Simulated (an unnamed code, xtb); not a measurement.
Bond length: GFN-FF against CCSD(T) for 8 species with C–H bonds (Å; each level at its own relaxed geometries; xtb for GFN-FF, GFN1-xTB, GFN2-xTB; the unnamed code for the rest; where no basis is named, def2-TZVP; correlated levels with the program's default frozen cores; DFT functionals carry a dispersion term only where D3 is named; B3LYP without a tag has the VWN-RPA local term).

```tsv
species	quantity	GFN-FF
[Be(Me)]+, singlet	mean C–H bond	1.093
C(O)H2, singlet	mean C–H bond	1.079
acetylene, singlet	mean C–H bond	1.067
[H2C=OH]+, singlet	mean C–H bond	1.100
BH2(CH3), singlet	mean C–H bond	1.088
hydrogen cyanide, singlet	mean C–H bond	1.071
methanol, singlet	mean C–H bond	1.092
[C(O)H]+, singlet	mean C–H bond	1.146
```

Question: Predict the sign and size of the difference between GFN-FF and CCSD(T) for these rows.

Answer: Over these rows GFN-FF lies above CCSD(T) in 3 and below it in 4. Mean signed difference +0.002 Å (median -0.002), mean absolute 0.013 Å. Range: -0.027 (C(O)H2, singlet) to +0.049 ([C(O)H]+, singlet); nearest: acetylene, singlet.

```csv
species,quantity,GFN-FF,GFN1-xTB,GFN2-xTB,B3LYP/6-31G*,CCSD(T),GFN-FF − CCSD(T)
"[Be(Me)]+, singlet",mean C–H bond,1.093,1.093,1.106,1.098,1.096,-0.003
"C(O)H2, singlet",mean C–H bond,1.079,1.107,1.103,1.110,1.106,-0.027
"acetylene, singlet",mean C–H bond,1.067,1.058,1.050,1.067,1.066,0.000
"[H2C=OH]+, singlet",mean C–H bond,1.100,1.097,1.099,1.093,1.091,+0.009
"BH2(CH3), singlet",mean C–H bond,1.088,1.092,1.089,1.099,1.098,-0.010
"hydrogen cyanide, singlet",mean C–H bond,1.071,1.064,1.059,1.070,1.070,+0.001
"methanol, singlet",mean C–H bond,1.092,1.097,1.093,1.099,1.095,-0.003
"[C(O)H]+, singlet",mean C–H bond,1.146,1.094,1.098,1.099,1.097,+0.049
```

CCSD(T) is a level with limits of its own, so these are differences from it and not errors. How the rows were picked: each rests on the lowest structure that CCSD(T) found for a species, here main-group singlets alone whose bonds of this kind lie within 0.06 Å of each other, and only if it has the bonds drawn (isomer and cluster sets apart). 13 such values of this class stand on points that pass the checks (modes over 15 cm⁻¹, clear bonding, no singlet with degenerate open orbitals and, where defined, T1 under 0.022 for singlets or 0.03 for open shells and <S²> within 0.1 of the pure value); d metals and atoms beyond krypton are not taken. For 10 of them GFN-FF reaches like points (same bonds, angles within 12°, torsions within 30°, angle sums at three-coordinate atoms within 8°) that pass too; the other 3 are left out, so the spread may be understated. These 8, one a species, are a random draw from those not tabulated elsewhere. Differences are taken before rounding.
